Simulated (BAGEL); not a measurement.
# AlSiH3O (SMILES [O]1[AlH][SiH2]1) in BAGEL

Wanted: a geometry optimisation of AlSiH3O.

Program for the calculation: BAGEL 1.2.2.

### 1 The structure to begin with

AlSiH3O has 6 atoms, charge 0, and is taken as a singlet. SMILES: `[O]1[AlH][SiH2]1`. The shape comes from a force field and isn't a relaxed structure. The run starts from this shape.

Bond lengths: O1–Al2 1.774 Å, O1–Si3 1.726 Å, Al2–Si3 2.333 Å, Al2–H4 1.643 Å, Si3–H5 1.473 Å, Si3–H6 1.478 Å. Angles: O1–Al2–Si3 47.3°, Al2–O1–Si3 83.6°, O1–Si3–Al2 49.1°, O1–Al2–H4 155.7°, Si3–Al2–H4 134.0°, O1–Si3–H5 112.2°, O1–Si3–H6 111.8°, Al2–Si3–H5 118.0°, Al2–Si3–H6 119.6°, H5–Si3–H6 121.6°.

### 2 The input as written

File input.json:

```json
{ "bagel": [

{
  "title": "molecule",
  "basis": "def2-svpd.json",
  "df_basis": "tzvpp-jkfit",
  "angstrom": "true",
  "cartesian": "true",
  "geometry": [
    { "atom": "O", "xyz": [      -1.087600,      -0.650500,      -0.340300 ] },
    { "atom": "Al", "xyz": [       0.519800,      -1.331900,      -0.026200 ] },
    { "atom": "Si", "xyz": [      -0.268900,       0.859300,      -0.164400 ] },
    { "atom": "H", "xyz": [       1.683700,      -2.072700,       0.866600 ] },
    { "atom": "H", "xyz": [      -0.124100,       1.565500,      -1.448500 ] },
    { "atom": "H", "xyz": [      -0.680700,       1.566300,       1.066700 ] }
  ]
},

{
  "title": "optimize",
  "internal": "false",
  "maxiter": 40,
  "method": [
    { "title": "hf", "thresh": 1.0e-7 }
  ]
}

]
```

Launch:

```console
$ BAGEL_NUM_THREADS=1 BAGEL input.json > input.out
```

The program printed:

```text
* using 1 threads per process
  ERROR: EXCEPTION RAISED:  Syntax error near line 29 of input.json.  Probably you forgot a comma or bracket.
```

Run time: 0.16 s. Hardware: 1 thread of Arm Neoverse V2, shared host.

### 3 Diagnosis

The program refused the input.

The log says `ERROR: EXCEPTION RAISED:  Syntax error near line 29 of input.json.  Probably you forgot a comma or bracket.`. 
